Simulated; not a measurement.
# ClH (charge +1): test of scalar relativity

A script is to give a test of scalar relativity; the system is ClH (charge +1).

Program: an electronic-structure code, driven from Python. The levels of theory stand in the script. These are calculated values, not measurements.

### 1 Starting point

Bond lengths: H1–Cl2 1.390 Å.

No structure file is read: the coordinates are typed or built in the script.

### 2 The script

The input, clh_x2c.py:

```python
'''Scalar relativity in ClH(+).'''

import dft as az
import numpy as np

FUNCTIONAL = 'HF'
NET_CHARGE = 1

GEOMETRY = '''
H     0.00000    0.00000    0.00000
Cl    0.00000    0.00000    1.39000
'''


def main() -> None:
    molecule = az.Crystal.molecule()
    for line in GEOMETRY.strip().splitlines():
        symbol, *xyz = line.split()
        molecule = molecule.atom(symbol, [float(v) for v in xyz])

    job = (
        molecule.calculation()
        .functional(FUNCTIONAL)
        .charge(NET_CHARGE)
        .spin('collinear', total=1)
        .accuracy('medium')
        .forces()
    )
    # a set contracted for a scalar-relativistic Hamiltonian goes with the relativistic run
    sets = {'none': 'cc-pVTZ', 'scalar': 'cc-pVTZ-DK'}
    found = {kind: job.basis(gaussian=basis).pseudopotentials(relativity=kind).run(threads=1).report for kind, basis in sets.items()}
    for kind, each in found.items():
        dipole = 4.803205 * np.linalg.norm(each['charge_distribution']['dipole_moment_e_ang'])
        print(f'{kind:7s} E = {each["free_energy_ev"]:.4f} eV  dipole {dipole:.3f} D  largest force component {np.abs(each["forces_ev_ang"]).max():.4f} eV/A')
    print(f'relativity lowers the total energy by {found["none"]["free_energy_ev"] - found["scalar"]["free_energy_ev"]:.3f} eV')


if __name__ == '__main__':
    main()
```

### 3 The input behind the calls

The package turns the script's settings into the engine's input (first run):

```yaml
crystal:
  periodic: [false, false, false]
  atoms:
    - { symbol: H, position_ang: [0.0, 0.0, 0.0] }
    - { symbol: Cl, position_ang: [0.0, 0.0, 1.39] }
accuracy: medium
basis:
  gaussian:
    orbitals: cc-pVTZ
hamiltonian:
  xc: hf
  pseudopotentials:
    relativity: none
magnetization:
  spin_polarized: true
  initial_magnetization: 1.0
total_charge: 1.0
output:
  forces: true
```

### 4 The run

Command:

```
> python clh_x2c.py
```

Log:

```text
none    E = -12508.5412 eV  dipole 1.855 D  largest force component 1.9366 eV/A
scalar  E = -12546.8929 eV  dipole 1.845 D  largest force component 1.9372 eV/A
relativity lowers the total energy by 38.352 eV
```

Wall time 0.9 s (1 thread of Arm Neoverse V1, shared host); peak memory 0.15 GiB.

### 5 Inputs of later runs

The engine's inputs for the other runs:

Run 2, against run 1:

```diff
@@ -9 +9 @@
-    orbitals: cc-pVTZ
+    orbitals: cc-pVTZ-DK
@@ -13 +13 @@
-    relativity: none
+    relativity: scalar
```

### 6 What each run gave

One row for each of the 2 runs:

| run | basis | relativity | energy (eV) | <S²> | SCF cycles | CPU time (s) |
| --- | --- | --- | --- | --- | --- | --- |
| 1 | cc-pVTZ | none | -12508.5412 | 0.76 | 16 | 0.19 |
| 2 | cc-pVTZ-DK | scalar | -12546.8929 | 0.76 | 13 | 0.2 |

### 7 Summary of results

| quantity | value |
| --- | --- |
| relativistic lowering of the total energy | 38.352 eV |
| runs compared | 2 |

Both runs converged (13 to 16 cycles). Notes:
- The geometry is a force-field or estimated start, not a minimum of this method. The basis set changes with the Hamiltonian (a set recontracted for scalar relativity), and most of the change in the total lies in the cores.
- The species is open-shell (spin multiplicity 2).
- An ion's dipole depends on the origin; the program takes it about the centre of nuclear charge. The dipole of an ion depends on the origin.
